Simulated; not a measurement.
Input for the program: R-r2SCAN/def2-TZVPPD on Si2H6 (SMILES [SiH3][SiH3]) with ghost functions, monomers drawn apart or pushed together. Files ending in .json are basis or fitting sets from the Basis Set Exchange.

Input:
```yaml
crystal:
  periodic: [false, false, false]
  atoms:
    - {symbol: Si, position_ang: [0.78763648, 0.53493981, 6.41483699]}
    - {symbol: Si, position_ang: [-1.36068417, 1.13638566, 5.69466228]}
    - {symbol: H, position_ang: [1.58582378, -0.00510536, 5.28767610]}
    - {symbol: H, position_ang: [0.70169207, -0.50220583, 7.47181321]}
    - {symbol: H, position_ang: [1.49211501, 1.71716760, 6.96830474]}
    - {symbol: H, position_ang: [-1.28224038, 2.18095252, 4.64527133]}
    - {symbol: H, position_ang: [-2.14514926, 1.66917152, 6.83561382]}
    - {symbol: H, position_ang: [-2.07053152, -0.04191531, 5.14119029]}
basis:
  gaussian:
    orbitals: def2-TZVPPD.json
    ghost_atoms:
      - {symbol: H, position_ang: [0.55671444, -0.76272745, 0.05311899]}
      - {symbol: H, position_ang: [-0.09818437, -0.57640907, -0.24714688]}
hamiltonian:
  xc: {name: r2SCAN}
scf: {lower_state_search: off}
```

The log:

```
WARN dft: RAYON_NUM_THREADS=1 ignored (pool sized by the plan → 1); use --threads N
Functional definition: r2SCAN
these checks for a lower state are left out or cut short: stability, starts, cluster_reference, orbital_swaps, neighbouring_geometries, increment
integrals: 0.13 GiB planned
1068 factors; their error is unknown
mean field: 0.93 GiB planned
mean field evaluation 1: about -15850.7114 eV, gradient 1.5e1 eV
mean field evaluation 2: about -15851.3744 eV, gradient 7.6e0 eV
mean field evaluation 4: about -15851.5411 eV, gradient 4.6e-1 eV
mean field evaluation 8: about -15851.5089 eV, gradient 3.8e-3 eV
mean field -15851.50889987 eV, -582.5322075318 hartree, gradient 3.8e-6 eV, S^2 0.000000; 0 other end points of the search recorded, 0 dependent functions left out
reference -15851.50891432 eV, -582.5322080625 hartree; 17, 17 occupied and 215, 215 virtual orbitals, 1068 factors
Total energy: -15851.50891432 eV, -582.5322080625 hartree
Checks for a lower state left out: stability, starts, cluster_reference, orbital_swaps, neighbouring_geometries, increment
```

The calculation finished and met its thresholds.

Cost: about 2.4 core-seconds (a rough figure).
